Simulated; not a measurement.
Consider the substitution at a C–C bond: `C=CC(C)=S` + NH₃ → `CC(N)=S` + ethylene.

Isolated molecules relaxed with PBE0-D4/def2-TZVP; ΔE leaves out vibrations. CCSD(T)/CBS adds triple-zeta CCSD(T) − MP2 to the extrapolated MP2 energy (def2 sets, frozen cores). This one scheme is used for every species. Functionals use def2-TZVPP. B3LYP here is the variant with VWN-RPA as its local correlation; programs differ in this. Each species was taken in one conformer, which may not be the lowest.

| level | ΔE (kJ/mol) |
| --- | --- |
| PBE-D4 | -28.2 |
| B3LYP-D4 | -28.5 |
| ωB97M-V | -29.7 |
| PBE | -31.6 |
| r2SCAN | -31.5 |
| CCSD/def2-TZVPP | -22.6 |
| CCSD(T)/def2-TZVPP | -18.4 |
| MP2/def2-QZVPP | -16.1 |

(1) What does CCSD(T)/CBS give? (Estimate.)

Largest T1 diagnostic among the species: 0.017.

Answers

(1) Computed: -18.5 kJ/mol. The listed levels differ from it by -9.7, -10.0, -11.2, -13.1, -13.0, -4.1, 0.1, 2.4 kJ/mol.

In def2-TZVPP, CCSD(T) changes the Hartree–Fock value by +23.6 kJ/mol (the triples alone add +4.2 kJ/mol) and MP2 changes it by +26.0 kJ/mol. The D4 term adds +5.5 kJ/mol with B3LYP and +3.1 kJ/mol with PBE0; it sums over pairs of atoms, weighted by their polarisabilities, and B3LYP, whose exchange is more repulsive, gets the larger term.

CCSD(T)/CBS has its own doubt, a few kJ/mol and more with outer-core shells, so smaller differences from it don't rank the levels.

Wall-clock times of runs on species here (4 to 11 atoms): PBE0-D4/def2-TZVPP single point (4 runs), 0.46 to 2.7 s each; CCSD(T)/def2-TZVPP single point (4 runs), 1.6 s to 2.3 min each. They ran on 2 to 4 threads of various AMD EPYC and Arm Neoverse processors. The hosts were shared, so the times are rough. The program was a development build.
